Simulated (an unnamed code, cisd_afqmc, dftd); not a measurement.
System: SiO, charge 0, singlet. SiO (SMILES O=[Si]).
B3LYP-D3(BJ)/def2-TZVP minimum from the unnamed code:
```xyz
2

Si     0.0000     0.0000    -0.5502
O      0.0000     0.0000     0.9629
```
Charge 0, spin multiplicity 1.

Quantity: enthalpy of formation at 298 K (by atomisation, with harmonic B3LYP-D3(BJ) thermal terms and the atoms' measured values of the G2/97 table; no spin-orbit terms), in kcal/mol. Open shells are spin-unrestricted; no spin-orbit coupling. Cores are frozen in correlated methods. Rows without X2C or -DK are non-relativistic. AFQMC is phaseless with a CISD trial state; ± is one standard error, without the phaseless bias. Outlying blocks are dropped, and bars are widened where a walk drifts. Over all cases where full CI ran beside it in this data, AFQMC minus full CI had a median of +0.1 mEh and passed +0.4 mEh in a tenth of the cases. CBS(X,Y): correlation extrapolated as X^-3, Hartree-Fock from the larger set (Q,5: extrapolated as (X+1)exp(-9√X)). A bracket is a step between two methods taken in the basis named. Functionals run without relativity, which enters their misses. '+ core + X2C': CCSD(T) terms for core correlation (cc-pwCVTZ, 1s frozen past Ne) and scalar relativity (cc-pVTZ-DK). The T1 diagnostic of OSi (O=[Si], singlet) reaches 0.030 in the sets run.

```tsv
level	program	enthalpy of formation at 298 K (kcal/mol)	difference against the last row
HF/cc-pV(D+d)Z	unnamed code	68.5	93.3
r2SCAN-D3(BJ)/def2-TZVPD	unnamed code + dftd3	-19.9	4.9
r2SCAN/def2-TZVPD	unnamed code	-19.8	5.0
CAM-B3LYP-D3(BJ)/def2-TZVPD	unnamed code + dftd3	-20.9	3.9
CAM-B3LYP-D4/def2-TZVPD	unnamed code + dftd4	-21.0	3.8
CAM-B3LYP/def2-TZVPD	unnamed code	-20.6	4.2
MP2/CBS(cc-pV(T+d)Z,cc-pV(Q+d)Z)	unnamed code	-36.6	-11.8
CCSD/cc-pV(T+d)Z	unnamed code	-7.6	17.2
CCSD(T)/cc-pV(5+d)Z	unnamed code	-22.3	2.5
CCSD(T)/CBS(cc-pV(Q+d)Z,cc-pV(5+d)Z)	unnamed code	-24.1	0.7
CCSD(T)/CBS(cc-pV(Q+d)Z,cc-pV(5+d)Z) + core + X2C	unnamed code	-24.7	0.1
CCSDT(Q)/cc-pV(D+d)Z	unnamed code	0.4	25.2
CCSDT(Q)/cc-pV(T+d)Z	unnamed code	-15.8	9.0
CCSDT(Q)/cc-pV(Q+d)Z	unnamed code	-20.7	4.1
AFQMC/CISD/cc-pV(Q+d)Z	cisd_afqmc	-20.5 ± 0.3	4.3
CCSD(T)/CBS(cc-pV(Q+d)Z,cc-pV(5+d)Z) + [CCSDT(Q) - CCSD(T)]/cc-pV(T+d)Z + core + X2C	unnamed code	-25.1	-0.3
CCSD(T)/CBS(cc-pV(Q+d)Z,cc-pV(5+d)Z) + [CCSDT(Q) - CCSD(T)]/cc-pV(Q+d)Z + [CCSDTQ - CCSDT(Q)]/cc-pV(D+d)Z + core + X2C	unnamed code	-24.8	0.0
```
